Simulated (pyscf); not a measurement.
silicon monoxide (O=Si:) [singlet] + hydrogen (H₂) → silanone (O=SiH₂), an insertion (singlet surface; H–H broken, H–Si, H–Si formed). Optimised with ωB97X-D3(BJ)/def2-SVP in PySCF. Energies in kcal/mol from the separated reactants.

Small-basis levels: PySCF, no dispersion term, spherical d functions. 

**Question.** In single points BP86/6-31G* puts the saddle at 76.4 kcal/mol and the reaction energy at -1.3 kcal/mol. Should these be trusted to within a few kcal/mol? Compare with ωB97M-D3(BJ)/def2-TZVP.

**Answer.** ωB97M-D3(BJ)/def2-TZVP gives ΔE‡ = 81.4 kcal/mol and ΔE = -2.3 kcal/mol. BP86/6-31G* lies 5.1 kcal/mol under it in the barrier and 1.1 kcal/mol over it in the reaction energy, so on this step it does not hold to within 3.0 kcal/mol. ωB97M-D3(BJ)/def2-TZVP has limits of its own. The same reactants have a lower exit, to HO–SiH: [singlet] (barrier +37.6 kcal/mol at ωB97M-D3(BJ)/def2-TZVP, against +81.4 kcal/mol here). One saddle was located; it need not be the lowest between these sides.
